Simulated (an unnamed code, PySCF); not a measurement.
Pulling on the C1–O2 bond in CH4O (SMILES CO) (multiplicity 1 held, fragments rigid). Energies count from the point at 1.421 Å.
Geometry at that point (charge 0, multiplicity 1):
```xyz
6

C     -0.6298     0.1547     0.1504
O      0.6788    -0.2477    -0.2292
H     -0.7986     0.0500     1.2280
H     -1.3246    -0.5022    -0.3709
H     -0.8462     1.1881    -0.1429
H      1.3172     0.3169     0.2173
```

Restricted levels (R-, RO-) in cc, def2 and unpolarised 6-31G sets keep to the state of the molecule at rest. Unrestricted levels (U-) break spin symmetry where that is lower. Active spaces are followed from a long bond inwards. Curves can end on different states.

Correlated levels freeze the cores. Rows in 3-21G carry no dispersion term and start afresh at each structure.

Run with the unnamed code (Gaussian orbitals); PySCF for 3-21G rows.

```tsv
level	energy at R = 4.546 Å (eV)
R-HF/3-21G	9.988
R-r2SCAN/cc-pVTZ	6.343
U-B3LYP/cc-pVTZ	4.421
R-MP2/cc-pVTZ	4.637
R-SCS-MP2/cc-pVTZ	3.905
U-CCSD(T)/cc-pVTZ	4.479
CASSCF(4,3)/cc-pVTZ	?
FIC-MRCISD on CASSCF(4,3)/cc-pVTZ	4.345
FIC-MRCISD+Q on CASSCF(4,3)/cc-pVTZ	4.413
```

What belongs in the gaps?


- CASSCF(4,3)/cc-pVTZ, energy at R = 4.546 Å (eV): 3.668

Doubts at one or more of the structures used: a restricted determinant that unrestricted orbitals would lower (R-HF/3-21G, R-r2SCAN/cc-pVTZ, R-MP2/cc-pVTZ, R-SCS-MP2/cc-pVTZ); a spin-contaminated determinant (U-B3LYP/cc-pVTZ, U-CCSD(T)/cc-pVTZ); active orbitals that take no part (CASSCF(4,3)/cc-pVTZ, FIC-MRCISD on CASSCF(4,3)/cc-pVTZ, FIC-MRCISD+Q on CASSCF(4,3)/cc-pVTZ).

The unnamed code is a program for electronic structure.
